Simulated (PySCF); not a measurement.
# revPBE/cc-pVDZ run of C5H8 (spiropentane)

Aim: the energy change on altering one bond length of C5H8 (spiropentane) at revPBE/cc-pVDZ, from 2 runs. The job is set up through a Python script.

The calculation is run with PySCF 2.14.0.

### Step 1. Starting point

C5H8: 13 atoms, total charge 0, spin state singlet. SMILES: `C1CC12CC2`. The shape is that of a GFN2-xTB optimisation.

Bond lengths: C1–C2 1.514 Å, C1–C3 1.478 Å, C2–C3 1.478 Å, C3–C4 1.478 Å, C3–C5 1.478 Å, C4–C5 1.514 Å, C1–H6 1.081 Å, C1–H7 1.081 Å, C2–H8 1.081 Å, C2–H9 1.081 Å, C4–H10 1.081 Å, C4–H11 1.081 Å, C5–H12 1.081 Å, C5–H13 1.081 Å. Some angles: C1–C2–C3 59.2°, C2–C1–C3 59.2°, C1–C3–C2 61.6°, C1–C3–C4 137.6°, C1–C3–C5 137.6°, C2–C3–C4 137.5°, C2–C3–C5 137.5°, C4–C3–C5 61.6°, C3–C4–C5 59.2°, C3–C5–C4 59.2°.

### Step 2. The energy at revPBE/cc-pVDZ

Input file input.xyz:

```xyz
13
C5H8
C     -0.633700     0.282750     1.305530
C     -1.021880    -0.941280     0.503550
C      0.000380     0.000530     0.000490
C      1.368010    -0.070480    -0.555690
C      0.288030     0.729290    -1.252960
H     -0.053790     0.139370     2.206240
H     -1.344250     1.094330     1.371890
H     -1.993700    -0.953040     0.030880
H     -0.703750    -1.909020     0.863870
H      1.693820    -0.993430    -1.013800
H      2.160250     0.469120    -0.056700
H     -0.112210     0.344250    -2.180120
H      0.352800     1.807610    -1.223180
```

Input file input.py:

```python
from pyscf import gto, dft

mol = gto.M(
    atom='input.xyz',
    charge=0,
    max_memory=1860,
    basis='cc-pvdz',
    verbose=3,
)

myscf = dft.RKS(mol, xc='revpbe')
myscf.conv_tol = 1e-10
myscf.grids.level = 5
myscf.kernel()
if not myscf.converged:
    myscf = myscf.newton().run(myscf.mo_coeff, myscf.mo_occ)

e_tot = myscf.e_tot
print('Final energy', e_tot)
```

Run with:

```
$ OMP_NUM_THREADS=1 python input.py
```

The log of the run:

```text
converged SCF energy = -195.223684870688
Final energy -195.2236848706883
```

Wall time 29 s (1 thread of Intel Xeon at 2.70GHz, shared host); peak memory 0.59 GiB.

### Step 3. The distorted shape at the same level

Input file calc.py:

```python
from pyscf import gto, dft

mol = gto.Mole()
mol.atom = '''
C     -0.279288     0.545432     2.913701
C     -1.012842    -1.767650     1.398178
C      0.918949     0.012113     0.447532
C      3.503395    -0.122076    -0.603495
C      1.462529     1.389270    -1.921145
H      0.816583     0.274483     4.615796
H     -1.622033     2.079096     3.039103
H     -3.767547    -1.800985     0.058355
H     -0.411664    -3.596413     2.079084
H      4.119087    -1.866199    -1.469198
H      5.000512     0.897620     0.339459
H      0.706185     0.661650    -3.673223
H      1.584927     3.426999    -1.864869
'''
mol.unit = 'bohr'
mol.charge = 0
mol.spin = 0
mol.verbose = 4
mol.basis = 'cc-pvdz'
mol.max_memory = 1860
mol.build()

mf = dft.RKS(mol)
mf.xc = 'revpbe'
mf.grids.level = 5
mf.conv_tol = 1e-10
mf.kernel()
if not mf.converged:
    mf = mf.newton().run(mf.mo_coeff, mf.mo_occ)

etot = mf.e_tot
print('Final energy', etot)
```

Run with:

```
$ OMP_NUM_THREADS=1 python calc.py
```

The log of the run:

```text
PySCF version 2.14.0

[... 85 lines left out ...]
converged SCF energy = -195.157479957639
Final energy -195.15747995763905
```

It took 44 s on 1 thread of Intel Xeon at 2.70GHz, shared host; peak memory 0.59 GiB.

### Step 4. What came out

Level: revPBE/cc-pVDZ.

```
                                                         quantity          value
                                        first shape: total energy  -195.22368 Eh
                                       first shape: dipole moment         0.00 D
                                         first shape: HOMO energy       -6.40 eV
                                         first shape: LUMO energy        1.60 eV
                                       first shape: HOMO–LUMO gap        7.99 eV
                                    distorted shape: total energy  -195.15748 Eh
                                   distorted shape: dipole moment         0.74 D
                                     distorted shape: HOMO energy       -6.46 eV
                                     distorted shape: LUMO energy       -0.91 eV
                                   distorted shape: HOMO–LUMO gap        5.55 eV
energy change with the C2–H8 bond stretched from 1.081 to 1.621 Å       1.802 eV
```

**Reading.** With the C2–H8 bond stretched from 1.081 to 1.621 Å the energy rises by 1.80 eV (42 kcal/mol). The first shape isn't relaxed at this level, so the change isn't measured from a minimum. Mulliken charges (first shape) run from -0.19 on C3 to +0.02 on H6.
